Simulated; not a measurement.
Mulliken charges of C3H5FO (`C=C(F)OC`) from B3LYP/def2-TZVPP (PBE0-D4/def2-TZVP geometry).

| atom | x (Å) | y (Å) | z (Å) | charge (e) |
| --- | --- | --- | --- | --- |
| C1 | -0.933 | 0.307 | -1.627 | -0.297 |
| C2 | -0.331 | -0.292 | -0.615 | 0.343 |
| F3 | -0.834 | -1.405 | -0.066 | -0.206 |
| O4 | 0.823 | 0.079 | -0.071 | -0.277 |
| C5 | 0.896 | 0.041 | 1.350 | -0.132 |
| H6 | -0.516 | 1.219 | -2.026 | 0.109 |
| H7 | -1.816 | -0.129 | -2.067 | 0.113 |
| H8 | 1.876 | 0.437 | 1.608 | 0.124 |
| H9 | 0.801 | -0.979 | 1.725 | 0.121 |
| H10 | 0.117 | 0.671 | 1.791 | 0.104 |

Task: By hand: the dipole of these point charges (1 e Å = 4.8032 D).

Result: Σ q r = (0.069, 0.195, 0.267) e Å, of length 0.338 e Å = 1.62 D.

Task: How does the dipole of the full density compare? (An estimate is asked.)

Result: The calculation gave: (0.078, 0.136, 0.256) e Å, 1.44 D; the point charges give 1.13 times that, at 9° from its direction.

Point charges leave out the atoms' own dipoles, such as those of lone pairs, and Mulliken's split depends on the basis, so the close match here is no proof of good charges.

B3LYP here is the variant with VWN-RPA as its local correlation; programs differ in this.

Wall times of runs on this molecule (10 atoms): PBE0-D4/def2-TZVPP single point, 1.9 s; PBE0-D4/def2-TZVP relaxation, 55 s; PBE0-D4/def2-TZVP vibrational analysis, 99 s. They ran on 4 threads of Intel Xeon Platinum 8259CL. The hosts were shared with other jobs. The program was a development build.
